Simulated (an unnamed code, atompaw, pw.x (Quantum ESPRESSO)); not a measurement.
# From atom to crystal: PAW (atompaw) potential for Ga (Z = 31)

```json
{
 "Element": "Ga",
 "Generator": "atompaw 4.2.0.5",
 "Type": "PAW",
 "Functional": "PBE",
 "Relativity": "scalar-relativistic",
 "Frozen core": "[Ar]",
 "Valence charge": "13",
 "Reference configuration": "3d10 4s2 4p1",
 "Partial waves": "4s (bound); 4s channel at 2.15 Ry; 4p (bound); 4p channel at 3.25 Ry; 3d (bound); 3d channel at -1.05 Ry",
 "Local potential": "bessel scheme, radius 2.10 bohr",
 "Core correction": "smooth core density matched at 2.15 bohr",
 "Augmentation charge": "sinc compensation charge, radius 2.25 bohr; PAW radius 2.40 bohr; waves and projectors: bloechl"
}
```

Atomic tests: cutoffs needed: 40 Ry and 50 Ry (the cutoffs (Ry, on a coarse ladder) from which the occupation-weighted sum of valence levels, in a spherical-Bessel basis at the reference potential, stays within 10 and 1 mRy of its value at 400 Ry); ghost test: no extra level below or beside the all-electron valence levels (s, p, d, f tested) (spherical-Bessel basis up to 400 Ry, 20 bohr box); lowest eigenvalue of the overlap operator: 0.42 (s channel).

Crystal test: bcc Ga in pw.x 7.5, no spin, 14³ k-points, Fermi–Dirac smearing 0.01 Ry, cutoffs 60/600 Ry. The reference is all-electron LAPW (unnamed code) with the same functional, mesh and smearing; V0 and B0 come from Birch–Murnaghan fits to the pressures at five volumes. Errors are pseudo minus all-electron; Δ is the rms difference of the E(V) curves that follow from these fits, minima aligned, over ±6 % about the mean V0. Mesh and smearing are coarse, so the numbers serve the comparison and aren't converged zero-temperature values; the lattice is a test structure that the element need not adopt.

| V (Å³/atom) | P all-electron (GPa) | P pseudo (GPa) |
| --- | --- | --- |
| 18.452 | 2.00 | 2.14 |
| 18.937 | 0.61 | 0.75 |
| 19.423 | -0.57 | -0.44 |
| 19.909 | -1.57 | -1.45 |
| 20.394 | -2.44 | -2.33 |

All-electron: a0 = 3.373 Å (V0 = 19.18 Å³/atom), B0 = 46.6 GPa.

Pseudopotential: mean pressure error (GPa): +0.13; a0 (Å): 3.376; a0 error (%): +0.10; B0 error (%): -0.9; Δ (meV/atom): 0.5.

Task: At the middle volume, how do free energy and pressure move when the wave cutoff is lowered (ecutrho held at 600 Ry)?

Result:

| cutoff (Ry) | shift of F (meV/atom) | shift of P (GPa) |
| --- | --- | --- |
| 27 | +979.5 | -30.32 |
| 36 | +133.0 | -5.59 |
| 48 | +8.1 | -0.47 |

One of the runs behind this, made with atompaw, took 4.3 s on one thread of AMD EPYC 9R45. Command: `atompaw < Ga.input > Ga.log`. The machine was shared, so the time is rough.
